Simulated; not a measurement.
Relative stability

The two ends of one reaction step of C3H6O2, closed shell (PBE0-D4/def2-TZVP).

A:

```
11
angstrom
O -1.3717 -1.1925 -1.1388
C -0.2482 -1.0036 -1.5055
H 0.2626 -1.5926 -2.2816
O 0.5781 -0.0626 -1.0598
C 0.0666 0.8031 -0.0315
H 0.6499 1.7185 -0.1323
H -0.9817 1.0185 -0.2442
C 0.2321 0.1886 1.3363
H -0.3685 -0.7169 1.4302
H 1.2783 -0.0576 1.5275
H -0.0975 0.8972 2.0997
```

B:

```tsv
atom	x (Å)	y (Å)	z (Å)
O1	-1.0546	-1.1744	-0.8460
C2	-0.0311	-1.4579	-1.6443
H3	-0.3260	-2.2227	-2.3779
O4	1.0576	-0.9623	-1.5857
C5	-0.0113	1.5268	0.6913
H6	0.4857	1.6717	-0.2623
H7	-0.8295	2.1976	0.9308
C8	0.3773	0.5743	1.5289
H9	-0.7639	-0.4936	-0.2064
H10	1.2028	-0.0857	1.2832
H11	-0.1070	0.4265	2.4884
```

Computed with an electronic-structure code (basis: def2-TZVPP); correlated methods freeze the cores. B3LYP uses VWN-RPA correlation.

**Question.** Which structure is lower at CCSD(T), and by how much? (To be estimated.)

**Answer.** Computed: A, by 58.9 kJ/mol (electronic energy, against the other). By their contacts, A is C₃H₆O₂ (CCOC=O) and B is a complex of CH₂O₂ ([O][CH][OH]) + C₂H₄ (C=C).

All methods give the same order:

```
      method  E(B) − E(A) (kJ/mol)
       SPW92                  91.1
      PBE-D4                  62.9
     BLYP-D4                  46.3
   r2SCAN-D4                  67.9
      B97M-V                  64.4
     PBE0-D4                  71.7
    B3LYP-D4                  55.0
  r2SCAN0-D4                  73.2
    BHLYP-D4                  64.2
CAM-B3LYP-D4                  64.8
     wB97X-V                  73.4
     wB97M-V                  62.1
      B2PLYP                  56.4
    PBE-QIDH                  75.7
  RPA on PBE                  59.8
          HF                  53.4
         MP2                  63.6
        CCSD                  60.0
     CCSD(T)                  58.9
```

No T1 diagnostic of these runs exceeds 0.015.

Labels in which every atom is bracketed show which atoms are joined, not bond orders.

For scale, one of the runs: CCSD(T)/def2-TZVPP, 239 basis functions, launched by `dft run in.yaml --threads 4 --pin off --events-out ev --progress --plain --max-ram 9574MiB`. Time: 95 s of wall clock on 4 CPU threads of a Oxide Virtual Turin-like; the host was shared. Peak host memory: 5 GiB.
